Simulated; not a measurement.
Results of r²SCAN (plane waves, PAW) for rock-salt NbC.

A relaxed, unreconstructed slab of the (110) face has 16 atoms, two equal faces of 14.204 Å² each and an energy of -38526.9122 eV. A bulk cell of 4 atoms with the same orientation and in-plane k mesh has -9633.1494 eV. Energies are extrapolated to zero smearing.

Settings: plane-wave cutoff 500 eV, 10×14×1 k mesh (along the axes of the cell as run), Fermi–Dirac smearing 0.05 eV, scalar-relativistic PAW data made under PBE.

Worked out: γ = (E_slab − N E_bulk per atom)/2A = [-38526.9122 − 16 × (-9633.1494/4)]/(2 × 14.204) = 0.2001 eV/Å². With 16.022 J/m² per eV/Å² this is 3.21 J/m², or 2.84 eV per surface cell and face.
